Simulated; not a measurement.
A nudged elastic band was laid between two geometries of C$_{3}$H$_{6}$OS (11 atoms, charge 0, multiplicity 1).

These are results of RKS B3LYP-D4/6-31G*, not measurements.

```
movable images  : 9
climbing image  : yes
spring          : 5.0 eV/Å²
optimiser       : quadratic models (default)
start path      : IDPP
force threshold : 0.2 eV/Å
iteration limit : 24
end points      : relaxed
```

Initial state:

```xyz
11
Properties=species:S:1:pos:R:3
O -1.636 0.578 -0.701
C -0.319 0.850 -0.312
C 0.553 -0.394 -0.547
C 0.573 -0.894 0.911
S -0.001 0.760 1.542
H -2.203 1.305 -0.396
H 0.045 1.792 -0.737
H 1.553 -0.106 -0.882
H 0.116 -1.081 -1.279
H 1.548 -1.191 1.301
H -0.162 -1.674 1.120
```

Final state:

```xyz
11
Properties=species:S:1:pos:R:3
O -1.407 1.002 -1.082
C -0.327 0.812 -0.225
C 0.403 -0.506 -0.502
C 0.587 -0.941 0.965
S -0.684 0.277 1.558
H -1.775 1.887 -0.935
H 0.331 1.690 -0.202
H 1.319 -0.418 -1.097
H -0.292 -1.170 -1.022
H 1.574 -0.709 1.372
H 0.337 -1.979 1.190
```

Which bonds break or form, and what moves?

No bond is made or broken. The dihedral O1–C2–C3–H8 goes from 143 to 100°.

Give the energies along the band, and the barrier.

The run converged. The highest image is number 5 of 0 to 10, 0.011 eV above the first end and 0.013 eV above the last; the last end lies 0.002 eV below the first. The threshold of 0.2 eV/Å is loose, so the images may lie well off the minimum-energy path. Another band between the same ends (9 images) ends at a top of the same energy, where a vibrational analysis finds 1 clearly imaginary mode.

| image | path coordinate (Å) | energy (eV) | dihedral O1–C2–C3–H8 (°) |
| --- | --- | --- | --- |
| 0 | 0.00 | 0.000 | 143 |
| 1 | 0.18 | 0.001 | 139 |
| 2 | 0.35 | 0.004 | 134 |
| 3 | 0.53 | 0.008 | 130 |
| 4 | 0.71 | 0.010 | 125 |
| 5 | 0.88 | 0.011 | 121 |
| 6 | 1.06 | 0.010 | 116 |
| 7 | 1.24 | 0.007 | 112 |
| 8 | 1.42 | 0.003 | 108 |
| 9 | 1.60 | -0.001 | 104 |
| 10 | 1.77 | -0.002 | 100 |

What is the geometry of the highest image?


```xyz
11
Properties=species:S:1:pos:R:3:forces:R:3
O -1.551 0.799 -0.918 0.02 0.00 0.03
C -0.318 0.845 -0.259 0.01 0.03 -0.07
C 0.479 -0.447 -0.512 -0.02 0.00 -0.02
C 0.584 -0.930 0.951 0.08 -0.13 -0.05
S -0.336 0.540 1.597 -0.04 0.05 0.06
H -2.041 1.610 -0.711 -0.01 0.00 -0.01
H 0.218 1.775 -0.484 -0.01 0.00 0.01
H 1.448 -0.268 -0.989 0.00 0.01 0.02
H -0.099 -1.120 -1.152 -0.01 0.00 0.01
H 1.605 -0.985 1.338 -0.02 0.03 0.01
H 0.077 -1.876 1.158 -0.02 0.03 0.01
```

Run time: 2.2 min on 1 thread of Intel(R) Xeon(R) Platinum 8375C CPU @ 2.90GHz (Ice Lake), on a shared host, peak memory 0.22 GiB.
